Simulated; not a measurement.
Input:

Input:
```yaml
crystal:
  periodic: [false, false, false]
  atoms:
    - {symbol: C, position_ang: [0.00724967, -0.72295051, 0.71906962]}
    - {symbol: C, position_ang: [0.04562440, 0.68254748, 0.81501059]}
    - {symbol: C, position_ang: [-0.04432848, -0.81177839, -0.68647340]}
    - {symbol: C, position_ang: [-0.00734761, 0.73271783, -0.72878450]}
    - {symbol: H, position_ang: [0.01502855, -1.49867503, 1.49062995]}
    - {symbol: H, position_ang: [-0.51892031, 1.32167605, 1.50036933]}
    - {symbol: H, position_ang: [0.52058812, -1.48799353, -1.33494466]}
    - {symbol: H, position_ang: [0.87841978, 1.16576513, -1.21872836]}
    - {symbol: H, position_ang: [-0.90230394, 1.21600897, -1.15026007]}
basis:
  gaussian:
    orbitals: def2-TZVPD
hamiltonian:
  xc: {name: r2SCANh}
total_charge: -1
output: {forces: true}
```

**Question.** What final total energy does it print?

**Answer.** -155.26970 Eh (r2SCANh/def2-TZVPD). The basis has 193 functions.
